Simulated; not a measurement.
Rock-salt ZrC: band gap by level of theory

No measured value is used here.

```csv
level (code),value (eV),cell (Å³/atom)
LDA+SOC,0.00,12.91
BLYP,0.00,12.91
PBE+SOC,0.00,12.91
PBEsol+SOC,0.00,12.91
RPBE,0.00,12.91
r²SCAN+SOC,0.00,12.91
B3LYP (VWN-RPA form),0.00,13.27
HSE06,0.00,12.91
PBE0,0.00,12.91
r²SCAN0,0.00,12.96
r²SCANh,0.00,13.03
Hartree–Fock,1.74,13.74
```

Computed values are for a static lattice. Spin–orbit coupling is included only where a level's name says +SOC; with heavier elements it mostly lowers gaps and can invert bands. A gap of zero means that the bands touch or overlap; how far they overlap is not shown.  HSE06, PBE0: the run warned that the count of filled bands differs between k points. Values are at a published cell (12.91 Å³/atom), except for these levels: B3LYP (VWN-RPA form) at the level's own equilibrium cell; r²SCAN0 at the level's own equilibrium cell; r²SCANh at the level's own equilibrium cell; Hartree–Fock at the level's own relaxed cell. Cutoffs and k meshes differ between the levels. The program's density-functional and Hartree–Fock values are scalar-relativistic unless marked +SOC, with PAW data made under PBE.

The program is a code for electronic structure.
